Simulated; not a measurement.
Isomers of C4H4ClF, relaxed with PBE0-D4/def2-TZVP; electronic energies, one conformer each and not always the lowest. Functionals use def2-TZVPP; CBS adds triple-zeta CCSD(T) − MP2 to the MP2 limit of def2-TZVPP and def2-QZVPP.

Order them by energy at frozen-core CCSD(T)/CBS, lowest first. (An estimate is asked.)
A. `FC#CCCCl`
B. `C#CC(C)(F)Cl`
C. `C#CC(F)CCl`
D. `FC1=CCC1Cl`

D (0.0 kJ/mol), B (32.0 kJ/mol), C (42.1 kJ/mol), A (96.3 kJ/mol).

How do r2SCAN-D4, B2PLYP, MP2/CBS(def2), B3LYP place them (kJ/mol, against `FC1=CCC1Cl`)? (Best estimate.)

The calculation gave: 
| isomer | r2SCAN-D4 | B2PLYP | MP2/CBS(def2) | B3LYP |
| --- | --- | --- | --- | --- |
| `C#CC(F)CCl` | 58.4 | 36.9 | 41.2 | 39.9 |
| `C#CC(C)(F)Cl` | 41.5 | 26.3 | 28.1 | 30.5 |
| `FC#CCCCl` | 105.1 | 86.1 | 94.9 | 84.3 |

B3LYP here is the variant with VWN-RPA as its local correlation; programs differ in this.

Wall-clock times of runs on species here: CCSD(T)/def2-TZVPP single point (4 runs), 50 s to 3.9 min each. They ran on 4 threads of various Arm Neoverse and Intel Xeon processors. Shared hosts; development build.
